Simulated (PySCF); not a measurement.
**Structure from NMR data**

The spectra below were simulated for a compound C5H11Cl.

¹H NMR (400 MHz, computed): δ 3.35 (m, 1H), 1.51 (d, 3H), 1.47 (m, 1H), 1.22 (d, 3H), 0.94 (d, 3H).

¹³C{¹H} NMR (computed): δ 70.2 (CH), 41.9 (CH), 26.5 (CH3), 24.6 (CH3), 21.7 (CH3).

- geometry: GFN2-xTB
- NMR shieldings at PBE0/pcSseg-1/GIAO
- program: PySCF
- relativity neglected, in vacuum, one conformer, rapidly exchanging positions averaged

Scale: ¹H (σ = 31.72 ppm) and ¹³C (σ = 186.93 ppm) against TMS (reference shieldings calculated alike).

**Question.** Which candidate is it?
A. CC(C)[C@H](C)Cl
B. CCC(C)(C)Cl
C. CC(C)(C)CCl

**Answer.** A. 

Rings plus π bonds: 0. 5 carbon signals for 5 carbons: no two carbons are equivalent. Carbon types of the structure: 2 × CH, 3 × CH3, which accounts for all hydrogens. δC 70.2: sp3 CH bonded to Cl; pulled downfield by the heteroatom. δC 41.9: sp3 CH; a saturated carbon with 3 carbon neighbours and no heteroatom attached. δC 26.5, 24.6, 21.7: methyl carbon; aliphatic region, no heteroatom directly attached. δH 3.35: hydrogen on an sp3 CH bonded to Cl; its carbon carries Cl, which withdraws density. δH 1.47: hydrogen on an sp3 CH.

The others: CCC(C)(C)Cl would give 4 carbon signals, not 5; CC(C)(C)CCl would give 3 carbon signals, not 5.

Carbons that carry Cl, above all several Cl atoms, come out too deshielded, partly because spin–orbit coupling is missing. Shifts are as computed. Against solution values, carbons near 30 ppm lie about +3 ppm off and those near 130 ppm about +5 ppm; carbons on Cl a further +6 ppm. Of 1211 compounds with measured shifts, 218 miss one by over three times the rms of a fit or turn the order of signals round; such compounds aren't used in these exercises. No couplings were computed; multiplicities are counted from neighbouring protons, with m where these are inequivalent, close in shift, in a saturated or five-membered ring or joined by F or P, and br s for small geminal =CH2 splittings.

Run times: 3 timed runs behind this (PBE0/pcSseg-1 NMR shielding; inputs of 17 atoms) took 18 to 26 s of wall time each, on one thread of Arm Neoverse V1 (where recorded). Some hosts were shared, so the times are rough.
